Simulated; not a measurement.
**Relaxing Sn2Os**

Method: DFT PBE, scalar-relativistic, plane waves, PAW. Cutoff 420 eV, Γ-centred k mesh, Gaussian smearing, no spin polarisation in the final step.

The start puts Sn2Os on the Cu2Sb structure type (P4/nmm, No. 129), with Os in place of Sb, Sn in place of Cu, at a guessed volume.

```
CELL_PARAMETERS angstrom
4.28209 0.00000 0.00000
0.00000 4.28209 0.00000
0.00000 0.00000 6.53361
ATOMIC_POSITIONS crystal
Sn 0.00000 0.00000 0.00000
Sn 0.50000 0.50000 0.00000
Sn 0.00000 0.50000 0.27000
Sn 0.50000 0.00000 0.73000
Os 0.00000 0.50000 0.70000
Os 0.50000 0.00000 0.30000
```

Steps on the 4×4×4 mesh (6 atoms). 10 of 11 steps are shown, and the free energy counts from the last. Trial steps that were taken back and renewals of the plane-wave basis can be among the rows.

| step | ΔF (meV/atom) | V (Å³/atom) | P (GPa) | largest force component (eV/Å) |
| --- | --- | --- | --- | --- |
| 1 | 947.0 | 19.97 | 13.65 | 5.786 |
| 2 | 598.1 | 20.79 | 4.35 | 3.247 |
| 3 | 338.0 | 20.83 | 2.20 | 1.962 |
| 4 | 107.7 | 20.80 | 1.66 | 0.882 |
| 5 | 19.2 | 20.73 | 2.16 | 0.290 |
| 6 | 5.9 | 21.14 | -2.32 | 0.323 |
| 7 | 2.5 | 20.66 | 0.72 | 0.034 |
| 8 | 2.2 | 20.79 | 0.01 | 0.001 |
| 9 | 0.1 | 20.79 | 0.14 | 0.007 |
| 11 | 0.0 | 20.80 | 0.00 | 0.004 |

A final relaxation ran on a 10×10×6 mesh. The relaxed crystal, P4/nmm (No. 129):

```cif
data_structure
_symmetry_space_group_name_H-M 'P4/nmm:1'
_symmetry_Int_Tables_number 129
_cell_length_a 4.0978
_cell_length_b 4.0978
_cell_length_c 7.4357
_cell_angle_alpha 90.000
_cell_angle_beta 90.000
_cell_angle_gamma 90.000
_cell_volume 124.86
loop_
_atom_site_label
_atom_site_type_symbol
_atom_site_symmetry_multiplicity
_atom_site_Wyckoff_symbol
_atom_site_fract_x
_atom_site_fract_y
_atom_site_fract_z
_atom_site_occupancy
Sn1 Sn 2 a 0.00000 0.00000 0.00000 1
Sn2 Sn 2 c 0.00000 0.50000 0.38058 1
Os1 Os 2 c 0.00000 0.50000 0.75626 1
```

For Sn2Os, the volume per atom is 20.81 Å³ and the density is 11.37 g/cm³. The energy over the elements is 0.35 eV/atom. The gap on the 10×10×6 mesh is 0 eV (a metal).

The zero of energy is the elements' standard structures at the same level; no fitted shifts are applied.

The final run used a 10×10×6 mesh on its 6-atom cell and 0.10 eV smearing. The k mesh leaves about 4 meV/atom of noise in metals. Spin–orbit coupling is left out.

Symmetry constrained the relaxation, so the result can be a saddle point.

Cost: 3 runs of about 5.2 core-minutes in all, on Arm Neoverse V1 (shared hosts).